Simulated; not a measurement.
Program: an electronic-structure code.

input.yaml

```yaml
crystal:
  periodic: [false, false, false]
  atoms:
    - { symbol: Al, position_ang: [0.080262, 0.135597, -0.300977] }
    - { symbol: F, position_ang: [0.136794, 0.528928, 1.327038] }
    - { symbol: H, position_ang: [1.46411, -0.088046, -1.018638] }
    - { symbol: H, position_ang: [-1.348439, 0.031802, -0.955186] }
    - { symbol: Si, position_ang: [-0.202931, -0.356611, 4.273569] }
    - { symbol: H, position_ang: [-0.49078, -0.997091, 5.594804] }
    - { symbol: H, position_ang: [1.267778, -0.207035, 4.078544] }
    - { symbol: H, position_ang: [-0.906795, 0.952456, 4.163045] }
magnetization:
  spin_polarized: true
  initial_magnetization: 1
basis:
  gaussian: { orbitals: def2-SVP }
hamiltonian:
  xc: b3lyp
neb:
  order_check: false
  images: 5
  f_tol: 0.05
  max_iterations: 8
  spring: 0.5
  final_atoms:
    - { symbol: Al, position_ang: [-0.00407443, 0.51874743, 0.14648784] }
    - { symbol: F, position_ang: [-0.06248873, -0.4350955, 2.01192677] }
    - { symbol: H, position_ang: [1.37775244, -0.11938113, -0.35670153] }
    - { symbol: H, position_ang: [-1.3815441, -0.07896305, -0.41759717] }
    - { symbol: Si, position_ang: [0.00604393, -0.03822791, 3.64546521] }
    - { symbol: H, position_ang: [-0.65581992, -1.16464182, 4.34484616] }
    - { symbol: H, position_ang: [1.44326287, 0.07677992, 3.98852825] }
    - { symbol: H, position_ang: [-0.72313307, 1.24078205, 3.79924348] }
  initial_path: idpp
  relax_end_points: true
```

Command:

```bash
$ dft run input.yaml --threads 2 --pin off --max-ram 3072MiB --backend cpu --events-out ev --progress --plain --runs-dir out
```

Task: What does the program answer?

Result: The program refused the input.

```
Error: invalid value for `basis.gaussian`: such a run doesn't read neb.relax_end_points; remove what it names
```

A run of the B3LYP/def2-SVP path search behind this (8 atoms in its input) lasted 0.03 s of wall time on 2 threads of Arm Neoverse V1. The host was shared with other jobs. The program was a development build.
